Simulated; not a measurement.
Program: an electronic-structure code.

Input file:

```yaml
crystal:
  periodic: [false, false, false]
  atoms:
    - { symbol: Si, position_ang: [-0.2733, -0.5534, 0.028] }
    - { symbol: S, position_ang: [1.6563, 1.0704, 0.1122] }
    - { symbol: H, position_ang: [0.3156, -1.6155, -0.7631] }
    - { symbol: H, position_ang: [-1.0032, -0.2326, 1.2434] }
    - { symbol: "N", position_ang: [-1.3686, 0.102, -1.1267] }
    - { symbol: H, position_ang: [1.6896, -0.3891, 1.1626] }
    - { symbol: H, position_ang: [1.0301, -1.1045, 1.2642] }
    - { symbol: H, position_ang: [1.1475, 1.7921, 1.102] }
    - { symbol: H, position_ang: [-2.0123, 0.8468, -0.9057] }
    - { symbol: H, position_ang: [-1.1818, 0.0839, -2.1169] }
magnetization:
  spin_polarized: true
  initial_magnetization: 1
basis:
  gaussian: { orbitals: def2-SVP }
hamiltonian:
  xc: b3lyp
neb:
  order_check: false
  images: 5
  f_tol: 0.05
  max_iterations: 8
  final_atoms:
    - { symbol: Si, position_ang: [-0.2733, -0.5534, 0.028] }
    - { symbol: S, position_ang: [1.6563, 1.0704, 0.1122] }
    - { symbol: H, position_ang: [0.3156, -1.6155, -0.7631] }
    - { symbol: H, position_ang: [-1.0032, -0.2326, 1.2434] }
    - { symbol: "N", position_ang: [-1.3686, 0.102, -1.1267] }
    - { symbol: H, position_ang: [1.6896, -0.3891, 1.1626] }
    - { symbol: H, position_ang: [1.0301, -1.1045, 1.2642] }
    - { symbol: H, position_ang: [1.1475, 1.7921, 1.102] }
    - { symbol: H, position_ang: [-2.0123, 0.8468, -0.9057] }
    - { symbol: H, position_ang: [-1.1818, 0.0839, -2.1169] }
  initial_path:
    images:
      - { positions_ang: [[-0.2733, -0.5534, 0.028], [1.6563, 1.0704, 0.1122], [0.3156, -1.6155, -0.7631], [-1.0032, -0.2326, 1.2434], [-1.3686, 0.102, -1.1267], [1.6896, -0.3891, 1.1626], [1.0301, -1.1045, 1.2642], [1.1475, 1.7921, 1.102], [-2.0123, 0.8468, -0.9057], [-1.1818, 0.0839, -2.1169]] }
      - { positions_ang: [[-0.2733, -0.5534, 0.028], [1.6563, 1.0704, 0.1122], [0.3156, -1.6155, -0.7631], [-1.0032, -0.2326, 1.2434], [-1.3686, 0.102, -1.1267], [1.6896, -0.3891, 1.1626], [1.0301, -1.1045, 1.2642], [1.1475, 1.7921, 1.102], [-2.0123, 0.8468, -0.9057], [-1.1818, 0.0839, -2.1169]] }
      - { positions_ang: [[-0.2733, -0.5534, 0.028], [1.6563, 1.0704, 0.1122], [0.3156, -1.6155, -0.7631], [-1.0032, -0.2326, 1.2434], [-1.3686, 0.102, -1.1267], [1.6896, -0.3891, 1.1626], [1.0301, -1.1045, 1.2642], [1.1475, 1.7921, 1.102], [-2.0123, 0.8468, -0.9057], [-1.1818, 0.0839, -2.1169]] }
      - { positions_ang: [[-0.2733, -0.5534, 0.028], [1.6563, 1.0704, 0.1122], [0.3156, -1.6155, -0.7631], [-1.0032, -0.2326, 1.2434], [-1.3686, 0.102, -1.1267], [1.6896, -0.3891, 1.1626], [1.0301, -1.1045, 1.2642], [1.1475, 1.7921, 1.102], [-2.0123, 0.8468, -0.9057], [-1.1818, 0.0839, -2.1169]] }
      - { positions_ang: [[-0.2733, -0.5534, 0.028], [1.6563, 1.0704, 0.1122], [0.3156, -1.6155, -0.7631], [-1.0032, -0.2326, 1.2434], [-1.3686, 0.102, -1.1267], [1.6896, -0.3891, 1.1626], [1.0301, -1.1045, 1.2642], [1.1475, 1.7921, 1.102], [-2.0123, 0.8468, -0.9057], [-1.1818, 0.0839, -2.1169]] }
      - { positions_ang: [[-0.2733, -0.5534, 0.028], [1.6563, 1.0704, 0.1122], [0.3156, -1.6155, -0.7631], [-1.0032, -0.2326, 1.2434], [-1.3686, 0.102, -1.1267], [1.6896, -0.3891, 1.1626], [1.0301, -1.1045, 1.2642], [1.1475, 1.7921, 1.102], [-2.0123, 0.8468, -0.9057], [-1.1818, 0.0839, -2.1169]] }
      - { positions_ang: [[-0.2733, -0.5534, 0.028], [1.6563, 1.0704, 0.1122], [0.3156, -1.6155, -0.7631], [-1.0032, -0.2326, 1.2434], [-1.3686, 0.102, -1.1267], [1.6896, -0.3891, 1.1626], [1.0301, -1.1045, 1.2642], [1.1475, 1.7921, 1.102], [-2.0123, 0.8468, -0.9057], [-1.1818, 0.0839, -2.1169]] }
```

Run as:

```bash
$ dft run input.yaml --threads 2 --pin off --max-ram 3072MiB --backend cpu --events-out ev --progress --plain --runs-dir out
```

Does this input run?

The input was rejected before any iteration.

```
Error: invalid value for `neb.final_atoms`: is identical to crystal.atoms — the two endpoints must differ for a path to exist
```

Time and hardware: the B3LYP/def2-SVP path search behind this (10 atoms in its input) lasted 0.03 s of wall time on 2 threads of Arm Neoverse V1. The host was shared with other jobs. The program was a development build.
